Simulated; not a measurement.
Isolated molecules relaxed with PBE0-D4/def2-TZVP; ΔE leaves out vibrations. CCSD(T)/CBS adds triple-zeta CCSD(T) − MP2 to the extrapolated MP2 energy (def2 sets, frozen cores). This one scheme is used for every species. DFT in def2-TZVPP. B3LYP here is the variant with VWN-RPA as its local correlation; programs differ in this. Each species was taken in one conformer, which may not be the lowest.

Consider the substitution at a C–C bond: `C=C=C(C)C` + CH₃OH → `C=C=C(C)OC` + CH₄.

| level | ΔE (kJ/mol) | difference from CCSD(T)/CBS |
| --- | --- | --- |
| r2SCAN-D4 | 25.1 | -9.6 |
| B3LYP-D4 | 25.9 | -8.8 |
| ωB97X-V | 28.3 | -6.4 |
| ωB97M-V | 29.6 | -5.1 |
| B2PLYP | 30.0 | -4.7 |
| r2SCAN | 25.7 | -9.0 |
| PBE0 | 32.3 | -2.4 |
| B3LYP | 28.0 | -6.7 |
| MP2/def2-TZVPP | 35.6 | 0.9 |
| CCSD/def2-TZVPP | 33.5 | -1.2 |
| CCSD(T)/def2-TZVPP | 31.0 | -3.7 |
| HF/def2-QZVPP | 35.8 | 1.1 |
| MP2/def2-QZVPP | 37.9 | 3.2 |
| SCS-MP2/def2-QZVPP | 36.4 | 1.7 |
| MP2/CBS(def2) | 39.3 | 4.6 |
| CCSD/CBS(def2) | 37.2 | 2.5 |
| CCSD(T)/CBS | 34.7 | 0 |

Largest T1 diagnostic among the species: 0.012.

From PBE to PBE0 (25 % exact exchange), in def2-TZVPP and without D4, ΔE moves by +5.0 kJ/mol.

CCSD(T)/CBS has its own doubt, a few kJ/mol and more with outer-core shells, so smaller differences from it don't rank the levels.

Wall times of runs on species here (5 to 14 atoms): PBE0-D4/def2-TZVPP single point (4 runs), 0.25 to 3.8 s each; CCSD(T)/def2-TZVPP single point (4 runs), 0.55 s to 9.2 min each. They ran on 2 to 4 threads of Arm Neoverse V1 or Intel Xeon Platinum 8488C (where recorded). Some hosts were shared, so the times are rough. The program was a development build.
